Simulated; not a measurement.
The first iterations of a band of CH3O (5 atoms, charge -1, multiplicity 1).

All numbers below come from RKS B3LYP-D4/def2-TZVP.

```
movable images  : 7
climbing image  : yes
spring          : 5.0 eV/Å²
optimiser       : quadratic models (default)
start path      : through a guess of the saddle point
force threshold : 0.05 eV/Å
iteration limit : 60
end points      : relaxed
```

Image 0:

```xyz
5
Properties=species:S:1:pos:R:3
C 0.034 -0.027 -0.008
O 1.043 -0.841 -0.256
H -1.020 -0.473 -0.097
H -0.054 0.901 -0.677
H -0.004 0.441 1.038
```

Image 8:

```xyz
5
Properties=species:S:1:pos:R:3
C -0.253 0.472 0.134
O 0.263 -0.920 -0.254
H -0.562 -1.391 -0.356
H 0.252 1.145 -0.601
H 0.301 0.695 1.078
```

| iteration | highest image above the first end (eV) | largest band force component (eV/Å) |
| --- | --- | --- |
| 1 | 3.314 | 5.841 |
| 2 | 2.735 | 2.560 |

Does the band converge within its limit, and where does its top end?

The forces met the threshold. It ended after 8 iterations with the highest image 2.567 eV above the first end. A vibrational analysis at the climbing image gives one clearly imaginary mode, 1637i cm⁻¹: a first-order saddle point. The orbitals stay closed-shell, which can raise the energy where a bond breaks towards radicals; this wasn't checked here. Limits of this set-up: an anion without diffuse functions, the dipole of an ion depends on the origin.

Time of the run: 68 s on 1 thread of Arm Neoverse V1, on a shared host, peak memory 0.11 GiB.
